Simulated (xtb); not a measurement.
# GFN1-xTB run of SOF2 (thionyl fluoride)

What is the vertical singlet–triplet gap of SOF2 (thionyl fluoride) at GFN1-xTB? 

Program for the calculation: xtb 6.7.1.

10 further runs of the same task are left out: 10 set aside as unsound or not needed.

## (1) The structure to begin with

The species is SOF2 (4 atoms), meant as a singlet with charge 0. SMILES: `O=S(F)F`. Geometry: relaxed at PBE0-D4/def2-TZVP.

Bond lengths: O1–S2 1.419 Å, S2–F3 1.588 Å, S2–F4 1.588 Å. Angles: O1–S2–F3 106.5°, O1–S2–F4 106.4°, F3–S2–F4 93.0°.

## (2) Energy and forces at GFN1-xTB

input.inp reads:

```
$chrg 0
$spin 0
$end
```

struc.tmol reads:

```
$coord
      1.761980638601      0.125855759900     -1.923363249644  o
     -0.285915562656     -0.805401274316     -0.464305708821  s
     -2.124808054529      1.519717749424      0.000755890450  f
      0.648742978584     -0.840172235009      2.386913068015  f
$end
```

Run with:

```sh
xtb struc.tmol --input input.inp --gfn 1 --grad --json > run.log
```

What it wrote:

```text
* xtb version 6.7.1
[...]
          :  # basis functions                  22          :
[...]
          :  # electrons                        26          :
[...]
          :  Hamiltonian                  GFN1-xTB          :
[...]
          :  net charge                          0          :
          :  unpaired electrons                  0          :
[...]
   *** convergence criteria satisfied after 9 iterations ***
[...]
         ::                     SUMMARY                     ::
         :::::::::::::::::::::::::::::::::::::::::::::::::::::
         :: total energy             -18.609414034946 Eh    ::
         :: gradient norm              0.020172184959 Eh/a0 ::
         :: HOMO-LUMO gap              5.699110196224 eV    ::
         ::.................................................::
         :: SCC energy               -18.649199539943 Eh    ::
         :: -> electrostatic           0.042025979895 Eh    ::
         :: repulsion energy           0.040509294382 Eh    ::
         :: dispersion energy         -0.000723789384 Eh    ::
         :: halogen bond corr.         0.000000000000 Eh    ::
         :: add. restraining           0.000000000000 Eh    ::
         :: total charge              -0.000000000000 e     ::
         :::::::::::::::::::::::::::::::::::::::::::::::::::::
[...]
        13        2.0000           -0.5600972             -15.2410 (HOMO)
        14                         -0.3506587              -9.5419 (LUMO)
[...]
     #   Z sym  total        # sym  WBO       # sym  WBO       # sym  WBO
 ---------------------------------------------------------------------------
     1   8 o    2.243 --     2 s    2.024     3 f    0.110     4 f    0.110
     2  16 s    4.241 --     1 o    2.024     3 f    1.109     4 f    1.109
     3   9 f    1.276 --     2 s    1.109     1 o    0.110
     4   9 f    1.275 --     2 s    1.109     1 o    0.110
 ---------------------------------------------------------------------------
[...]
          | TOTAL ENERGY              -18.609414034946 Eh   |
          | GRADIENT NORM               0.020172184959 Eh/α |
          | HOMO-LUMO GAP               5.699110196224 eV   |
           -------------------------------------------------
[...]
```

Standard error:

```text
normal termination of xtb
```

Wall time 0.03 s (1 thread of Intel Xeon Platinum 8375C at 2.90GHz (Ice Lake), shared host).

## (3) The triplet

coord reads:

```
$coord
      1.761980638601      0.125855759900     -1.923363249644  o
     -0.285915562656     -0.805401274316     -0.464305708821  s
     -2.124808054529      1.519717749424      0.000755890450  f
      0.648742978584     -0.840172235009      2.386913068015  f
$end
```

Run with:

```sh
xtb coord --grad --uhf 2 --json --gfn1 > run.log 2> xtb.err
```

What it wrote:

```text
* xtb version 6.7.1
[...]
[WARNING] Please study the warnings concerning your input carefully
-1- prog_main_parseArguments: The use of '--gfn1' is discouraged, please use '--gfn 1' next time
########################################################################
[...]
          :  # basis functions                  22          :
[...]
          :  # electrons                        26          :
[...]
          :  Hamiltonian                  GFN1-xTB          :
[...]
          :  net charge                          0          :
          :  unpaired electrons                  2          :
[...]
   *** convergence criteria satisfied after 9 iterations ***
[...]
         ::                     SUMMARY                     ::
         :::::::::::::::::::::::::::::::::::::::::::::::::::::
         :: total energy             -18.389083731733 Eh    ::
         :: gradient norm              0.132461191967 Eh/a0 ::
         :: HOMO-LUMO gap              1.238228759430 eV    ::
         ::.................................................::
         :: SCC energy               -18.428869236731 Eh    ::
         :: -> electrostatic           0.026806819558 Eh    ::
         :: repulsion energy           0.040509294382 Eh    ::
         :: dispersion energy         -0.000723789384 Eh    ::
         :: halogen bond corr.         0.000000000000 Eh    ::
         :: add. restraining           0.000000000000 Eh    ::
         :: total charge               0.000000000001 e     ::
         :::::::::::::::::::::::::::::::::::::::::::::::::::::
[...]
        14        1.0000           -0.3215124              -8.7488 (HOMO)
        15                         -0.2760083              -7.5106 (LUMO)
[...]
     #   Z sym  total        # sym  WBO       # sym  WBO       # sym  WBO
 ---------------------------------------------------------------------------
     1   8 o    2.137 --     2 s    1.800     4 f    0.168     3 f    0.168
     2  16 s    3.741 --     1 o    1.800     3 f    0.971     4 f    0.970
     3   9 f    1.258 --     2 s    0.971     1 o    0.168     4 f    0.120
     4   9 f    1.258 --     2 s    0.970     1 o    0.168     3 f    0.120
 ---------------------------------------------------------------------------
[...]
          | TOTAL ENERGY              -18.389083731733 Eh   |
          | GRADIENT NORM               0.132461191967 Eh/α |
          | HOMO-LUMO GAP               1.238228759430 eV   |
           -------------------------------------------------
[...]
```

Standard error:

```text
normal termination of xtb
```

Run time: 0.03 s. Hardware: 1 thread of Intel Xeon Platinum 8375C at 2.90GHz (Ice Lake), shared host.

## (4) Outcome

Level: GFN1-xTB.

```
                                        quantity         value
                           singlet: total energy  -18.60941 Eh
                          singlet: dipole moment        2.44 D
                            singlet: HOMO energy     -15.24 eV
                            singlet: LUMO energy      -9.54 eV
                          singlet: HOMO–LUMO gap       5.70 eV
                      singlet: dispersion energy  -1.90 kJ/mol
               singlet: largest force on an atom    0.740 eV/Å
                           triplet: total energy  -18.38908 Eh
                          triplet: dipole moment        1.87 D
            triplet: HOMO energy (partly filled)      -8.75 eV
                            triplet: LUMO energy      -7.51 eV
                      triplet: dispersion energy  -1.90 kJ/mol
               triplet: largest force on an atom    4.801 eV/Å
vertical energy of the triplet above the singlet      5.995 eV
```

In words: The method runs without spin polarisation, so open shells lack the exchange term that lowers high spin: such gaps come out too high and can have the wrong sign. The largest force (singlet) is 0.74 eV/Å: the shape isn't a stationary point for this species at this level. At this shape the triplet lies 6.00 eV (138 kcal/mol) above the singlet. Mulliken charges (singlet) run from -0.28 on O1 to +0.55 on S2.
